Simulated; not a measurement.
The input, for the program:

```yaml
crystal:
  periodic: [false, false, false]
  atoms:
    - {symbol: Ge, position_ang: [-0.335893, -0.002403, 0.001544]}
    - {symbol: F, position_ang: [1.406007, 0.010057, -0.006463]}
    - {symbol: H, position_ang: [-0.775318, 1.466462, 0.004484]}
    - {symbol: H, position_ang: [-0.753666, -0.742234, 1.277782]}
    - {symbol: H, position_ang: [-0.765397, -0.740640, -1.271719]}
basis:
  gaussian: {orbitals: STO-3G, point_charges: [{charge: 0.50, position_ang: [5.240, 0.257, 0.358]}]}
total_charge: 1
correlation: {active_space: {window: {electrons: 3, orbitals: 3}}}
magnetization: {spin_polarized: true, initial_magnetization: 1}
```

```sh
$ dft run in.yaml --threads 1 --pin off --events-out ev --progress --plain --max-ram 2393MiB
```

Q: What does the program do with this input?

A: Refused. The input was made wrong on purpose (active space on unrestricted orbitals), so the run isn't a sound calculation of what was asked.
```
Error: invalid value for `correlation.active_space`: it starts from restricted Hartree–Fock orbitals; set hamiltonian.xc: hf without magnetization.spin_polarized
```

The run behind this (5 atoms in its input) lasted 0.03 s of wall time on one thread of Arm Neoverse V2. The host was shared with other jobs. The program was a development build.
